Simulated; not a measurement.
Input (CCSD(T)/def2-TZVPP):

Input:
```yaml
crystal:
  periodic: [false, false, false]
  atoms:
    - {symbol: C, position_ang: [0.05391172, 0.80080368, -0.10182354]}
    - {symbol: N, position_ang: [-0.07202677, -0.70518643, -0.08531619]}
    - {symbol: H, position_ang: [0.20860883, -1.14742715, 0.80112789]}
    - {symbol: H, position_ang: [-1.05121284, -0.94323814, -0.19400284]}
    - {symbol: H, position_ang: [-0.09433519, 1.20392142, 0.92877463]}
    - {symbol: H, position_ang: [1.11765621, 1.01822688, -0.32774514]}
basis:
  gaussian:
    orbitals: def2-TZVPP
total_charge: -1
magnetization: {spin_polarized: false}
correlation: {method: ccsd_t, electrons: outside_noble_gas}
```

Output:

```
Functional definition: HF
integrals: 0.17 GiB planned
690 factors; integrals over basis functions are off by at most 1.1e-3 eV
mean field: 0.23 GiB planned
mean field evaluation 1: about -2571.7493 eV, gradient 1.9e1 eV
mean field evaluation 2: about -2571.7499 eV, gradient 1.9e1 eV
mean field evaluation 4: about -2572.9239 eV, gradient 2.7e0 eV
mean field evaluation 8: about -2572.9546 eV, gradient 2.3e-3 eV
mean field evaluation 16: about -2572.9247 eV, gradient 2.7e0 eV
mean field -2572.95459342 eV, -94.5543372968 hartree, gradient 2.6e-6 eV, S^2 0.000000; 0 other end points of the search recorded, 0 dependent functions left out
2 core orbitals not correlated
reference -2572.95459342 eV, -94.5543372968 hartree; 7, 7 occupied and 109, 109 virtual orbitals, 690 factors
second order -11.32229721 eV of doubles, -0.00000000 eV of singles
coupled cluster: 0.48 GiB planned
cycle   1  -11.54623422 eV  change   -2.2e-1 eV  update   6.4e-2
cycle   2  -11.81891701 eV  change   -2.7e-1 eV  update   1.9e-2
cycle   3  -11.86084830 eV  change   -4.2e-2 eV  update   7.3e-3
cycle   4  -11.86032370 eV  change    5.2e-4 eV  update   2.0e-3
cycle   5  -11.86088420 eV  change   -5.6e-4 eV  update   1.1e-3
cycle   6  -11.86103080 eV  change   -1.5e-4 eV  update   5.4e-4
cycle   7  -11.86088474 eV  change    1.5e-4 eV  update   2.8e-4
cycle   8  -11.86090856 eV  change   -2.4e-5 eV  update   1.1e-4
cycle   9  -11.86089693 eV  change    1.2e-5 eV  update   3.6e-5
cycle  10  -11.86088385 eV  change    1.3e-5 eV  update   1.7e-5
perturbative correction -0.46667270 eV, -0.0171499055 hartree
Total energy: -2585.28214997 eV, -95.0073666442 hartree
```
